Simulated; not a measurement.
A nudged elastic band was laid between two geometries of H3N + H4Si (9 atoms, charge 0, multiplicity 1).

Level of theory: RKS PBE-D4/6-31G*.

| Item | Value |
| --- | --- |
| movable images | 7 |
| climbing image | yes |
| spring | 5.0 eV/Å² |
| optimiser | quadratic models (default) |
| start path | through a guess of the saddle point |
| force threshold | 0.05 eV/Å |
| iteration limit | 60 |
| end points | relaxed |

Image 0:

```xyz
9
Properties=species:S:1:pos:R:3
Si 0.414 0.040 -0.129
H 0.571 -0.118 1.351
H 1.772 0.079 -0.767
H -0.305 1.318 -0.431
H -0.353 -1.119 -0.686
N -2.802 -0.059 1.410
H -2.729 -0.691 0.604
H -2.560 0.874 1.058
H -2.041 -0.325 2.045
```

Image 8:

```xyz
9
Properties=species:S:1:pos:R:3
Si -0.491 0.144 -0.684
H -0.415 -0.397 3.453
H 0.837 -0.081 0.001
H -0.447 1.512 -1.297
H -0.616 -0.901 -1.753
N -1.935 0.064 0.298
H -2.193 -0.836 0.704
H -2.092 0.808 0.980
H -0.681 -0.313 2.755
```

(1) Which bonds break or form, and what moves?

(2) Give the energies along the band, and the barrier.

(3) What is the geometry of the highest image?

Answers

(1) Bonds broken: Si1–H2, N6–H9. Bonds formed: Si1–N6, H2–H9. H3N + H4Si becomes H2 + H5NSi.

(2) It converged. The highest image is number 4 of 0 to 8, 39.1 kcal/mol above the first end and 40.9 kcal/mol above the last; the last end lies 1.8 kcal/mol below the first. Beside the main top the profile has a ripple of under 15 meV (maxima at images 4, 7), which may be a very shallow well or noise. A structure lower than the last end lies on the path between it and the top, so the climb from that side starts below the end, which may itself be a saddle point or a shallow side well. Neighbouring images differ by up to 1.7 eV, so the band resolves the path poorly. A vibrational analysis at the climbing image gives one clearly imaginary mode, 1341i cm⁻¹: a first-order saddle point. The orbitals stay closed-shell, which can raise the energy where a bond breaks towards radicals; this wasn't checked here.

| image | path coordinate (Å) | energy (kcal/mol) | Si1–H2 (Å) | N6–H9 (Å) | Si1–N6 (Å) |
| --- | --- | --- | --- | --- | --- |
| 0 | 0.00 | 0.0 | 1.50 | 1.03 | 3.57 |
| 1 | 0.95 | 0.4 | 1.50 | 1.03 | 3.46 |
| 2 | 1.90 | 3.3 | 1.50 | 1.02 | 2.61 |
| 3 | 2.85 | 17.6 | 1.56 | 1.03 | 2.26 |
| 4 | 3.80 | 39.1 | 1.91 | 1.22 | 1.92 |
| 5 | 5.07 | 0.3 | 2.98 | 2.18 | 1.75 |
| 6 | 6.35 | -2.3 | 4.07 | 2.57 | 1.75 |
| 7 | 7.63 | -1.7 | 4.07 | 2.87 | 1.75 |
| 8 | 8.90 | -1.8 | 4.17 | 2.78 | 1.75 |

(3) 
```xyz
9
Properties=species:S:1:pos:R:3
Si -0.287 0.025 -0.095
H -0.003 -0.924 1.542
H 0.915 0.830 0.293
H -0.876 0.865 -1.229
H -0.076 -1.299 -0.757
N -1.850 0.163 1.011
H -2.723 -0.224 0.626
H -2.037 1.103 1.388
H -1.096 -0.539 1.675
```

Run time: 3.5 min on 1 thread of Arm Neoverse V1, on a shared host, peak memory 0.094 GiB.
